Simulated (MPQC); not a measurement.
# BNH3 (SMILES [BH]N): levels of theory compared

Wanted: a comparison of 6 runs (UHF/STO-3G, UHF/3-21G, UHF/6-31G, UB3LYP/6-31G*, UPBE0/def2-SVP, USVWN5/6-31G**) of BNH3. 

The calculation is run with MPQC 2.3.1.

1 further run of the same task is left out (it didn't finish).

## 1. Starting point

BNH3 has 5 atoms, charge 0, and is taken as a doublet. SMILES: `[BH]N`. The coordinates come from a GFN2-xTB relaxation. This is one conformer, not always the lowest.

Bond lengths: B1–N2 1.372 Å, B1–H3 1.172 Å, N2–H4 1.016 Å, N2–H5 1.009 Å. Angles: B1–N2–H4 124.6°, B1–N2–H5 124.7°, N2–B1–H3 121.6°, H4–N2–H5 110.8°.

## 2. Energy and gradient at UHF/STO-3G (run 1)

The input, job.in:

```
molecule<Molecule>: (
  symmetry = c1
  unit = bohr
  { atoms geometry } = {
    B  [ 1.33373090 -0.64556824 1.02035762 ]
    N  [ -0.31881569 0.76235331 -0.39801412 ]
    H  [ 1.01427270 -2.80990936 1.36768928 ]
    H  [ -1.90233060 0.06816242 -1.23416123 ]
    H  [ -0.12683842 2.62494297 -0.75585266 ]
  }
)
basis<GaussianBasisSet>: (
  name = "STO-3G"
  molecule = $:molecule
  basisdir = "."
  puream = yes
)
mpqc: (
  checkpoint = no
  savestate = no
  restart = no
  do_energy = yes
  do_gradient = yes
  optimize = no
  mole<UHF>: (
    molecule = $:molecule
    basis = $:basis
    total_charge = 0
    multiplicity = 2
    memory = 1000000000
    print_evals = yes
    print_npa = yes
    maxiter = 120
    value_accuracy = 1e-08
    guess_wavefunction<UHF>: (
      molecule = $:molecule
      total_charge = 0
      multiplicity = 2
      memory = 1000000000
      value_accuracy = 1e-3
      basis<GaussianBasisSet>: (
        name = "STO-2G"
        molecule = $:molecule
      )
    )
  )
)
```

The basis set STO-3G is read from a file made from the Basis Set Exchange's data (not shown).

Launch:

```
$ mpqc -o job.out job.in
```

Standard output:

```text
MPQC: Massively Parallel Quantum Chemistry
[...]
      USCF::init: total charge = 0
[...]
      iter     1 energy =  -77.0827052260 delta = 4.33621e-01
[...]
  <S^2>      = 0.758792
  total scf energy =  -79.8029967485
[...]
Value of the MolecularEnergy:  -79.8029967485
  Gradient of the MolecularEnergy:
      1    0.0010566018
      2    0.0064601910
      3   -0.0008582684
      4   -0.0010338864
      5    0.0099899162
      6   -0.0031924793
      7   -0.0010505764
      8   -0.0072906516
      9    0.0010912000
     10    0.0041189244
     11    0.0031256970
     12    0.0018579432
[...]
      symmetry = c1
[...]
      nbasis = 13
[...]
    nalpha = 8
    nbeta = 7
[...]
```

It took 0.12 s on 1 thread of Arm Neoverse V1, shared host.

## 3. Energy and gradient at UHF/3-21G (run 2)

The input, run.in:

```
% emacs should use -*- KeyVal -*- mode
molecule<Molecule>: (
    symmetry = c1
    unit = angstrom
    { atoms geometry } = {
        B  [ 0.705780    -0.341620     0.539950 ]
        N  [ -0.168710     0.403420    -0.210620 ]
        H  [ 0.536730    -1.486940     0.723750 ]
        H  [ -1.006670     0.036070    -0.653090 ]
        H  [ -0.067120     1.389060    -0.399980 ]
    }
)
basis<GaussianBasisSet>: (
    name = "3-21G"
    molecule = $:molecule
    basisdir = "."
    puream = yes
)
mpqc: (
    checkpoint = no
    savestate = no
    restart = no
    do_energy = yes
    do_gradient = yes
    optimize = no
    mole<UHF>: (
        molecule = $:molecule
        basis = $:basis
        total_charge = 0
        multiplicity = 2
        memory = 1000000000
        print_evals = yes
        print_npa = yes
        maxiter = 120
        value_accuracy = 1e-08
        guess_wavefunction<UHF>: (
            molecule = $:molecule
            total_charge = 0
            multiplicity = 2
            memory = 1000000000
            value_accuracy = 1e-3
            basis<GaussianBasisSet>: (
                name = "STO-3G"
                molecule = $:molecule
            )
        )
    )
)
```

The basis set 3-21G is read from a file made from the Basis Set Exchange's data (not shown).

Launch:

```
$ mpqc run.in > run.out
```

Standard output:

```text
MPQC: Massively Parallel Quantum Chemistry
[...]
      USCF::init: total charge = 0
[...]
      iter     1 energy =  -79.4493211949 delta = 4.35432e-01
[...]
  <S^2>      = 0.757766
  total scf energy =  -80.4053488727
[...]
Value of the MolecularEnergy:  -80.4053488727
  Gradient of the MolecularEnergy:
      1   -0.0105628917
      2    0.0051326673
      3   -0.0080019282
      4    0.0251687017
      5   -0.0216441389
      6    0.0217616791
      7   -0.0017882435
      8    0.0099261255
      9   -0.0037564772
     10   -0.0095729624
     11    0.0006289549
     12   -0.0062954505
[...]
      symmetry = c1
[...]
      nbasis = 24
[...]
    nalpha = 8
    nbeta = 7
[...]
```

It took 0.3 s on 1 thread of Arm Neoverse V1, shared host.

Runs 3 to 5 aren't shown in full; the table further down has their settings and results.

## 4. Energy and forces at USVWN5/6-31G(d,p) (spherical functions) (run 6)

The input, mol.in:

```
% emacs should use -*- KeyVal -*- mode
molecule<Molecule>: (
   symmetry = c1
   unit = angstrom
   { atoms geometry } = {
      B  [ 0.705780      -0.341620       0.539950 ]
      N  [ -0.168710       0.403420      -0.210620 ]
      H  [ 0.536730      -1.486940       0.723750 ]
      H  [ -1.006670       0.036070      -0.653090 ]
      H  [ -0.067120       1.389060      -0.399980 ]
   }
)
basis<GaussianBasisSet>: (
   name = "6-31G**"
   molecule = $:molecule
   basisdir = "."
   puream = yes
)
mpqc: (
   checkpoint = no
   savestate = no
   restart = no
   do_energy = yes
   do_gradient = yes
   optimize = no
   mole<UKS>: (
      molecule = $:molecule
      basis = $:basis
      total_charge = 0
      multiplicity = 2
      memory = 1000000000
      print_evals = yes
      print_npa = yes
      maxiter = 120
      value_accuracy = 1e-08
      functional<StdDenFunctional>: ( name = "SVWN5" )
      integrator<RadialAngularIntegrator>: ( grid = xfine )
      guess_wavefunction<UHF>: (
         molecule = $:molecule
         total_charge = 0
         multiplicity = 2
         memory = 1000000000
         value_accuracy = 1e-3
         basis<GaussianBasisSet>: (
            name = "STO-3G"
            molecule = $:molecule
         )
      )
   )
)
```

The basis set 6-31G** is read from a file made from the Basis Set Exchange's data (not shown).

Launch:

```
$ mpqc mol.in > mol.out
```

Standard output:

```text
MPQC: Massively Parallel Quantum Chemistry
[...]
      USCF::init: total charge = 0
[...]
      iter     1 energy =  -79.4493211949 delta = 4.35432e-01
[...]
  Integrated electron density error = 0.000443172179
  iter     1 energy =  -80.4570184933 delta = 1.15431e-01
  Integrated electron density error = 0.000334203580
  iter     2 energy =  -80.5838068635 delta = 2.15808e-02
[...]
  Integrated electron density error = 0.000000033812
  iter    21 energy =  -80.5920146173 delta = 4.63602e-08
  Integrated electron density error = 0.000000033812
  iter    22 energy =  -80.5920146173 delta = 2.44735e-08
  Integrated electron density error = 0.000000033812
  iter    23 energy =  -80.5920146173 delta = 1.33718e-08
[...]
  <S^2>      = 0.753001
  total scf energy =  -80.5920146173
[...]
  Integrated electron density error = 0.000000033148
  Total Gradient:
[...]
Value of the MolecularEnergy:  -80.5920146173
  Gradient of the MolecularEnergy:
      1   -0.0011200563
      2   -0.0137073574
      3    0.0028549766
      4   -0.0013012335
      5    0.0008202177
      6   -0.0010162456
      7    0.0001558227
      8    0.0177742442
      9   -0.0045016083
     10    0.0061006489
     11    0.0058928208
     12    0.0024050215
[...]
        symmetry = c1
[...]
        nbasis = 43
[...]
      nalpha = 8
      nbeta = 7
[...]
```

It took 12 s on 1 thread of Arm Neoverse V1, shared host.

## 5. Overview of the runs

```tsv
run	level	starting guess	integration grid	energy (Eh)	⟨S²⟩	largest force (eV/Å)	wall time
1	UHF/STO-3G	STO-2G	–	-79.802997	0.759	0.654	0.12 s
2	UHF/3-21G	STO-3G	–	-80.405349	0.758	2.041	0.3 s
3	UHF/6-31G	STO-3G	–	-80.821626	0.757	2.147	0.44 s
4	UB3LYP/6-31G* (spherical functions)	STO-3G	xfine	-81.357727	0.752	0.677	20 s
5	UPBE0/def2-SVP	STO-3G	xfine	-81.198162	0.753	0.988	34 s
6	USVWN5/6-31G** (spherical functions)	STO-3G	xfine	-80.592015	0.753	0.943	12 s
```

## 6. What came out

```
                       quantity         value
            run 6: total energy  -80.59201 Eh
                    run 6: ⟨S²⟩         0.753
run 6: largest force on an atom    0.943 eV/Å
```

What this shows: Totals of different functionals can't be ranked against each other. In run 1 the basis is minimal, so the values are rough. All runs together took 67 s, the longest 34 s.
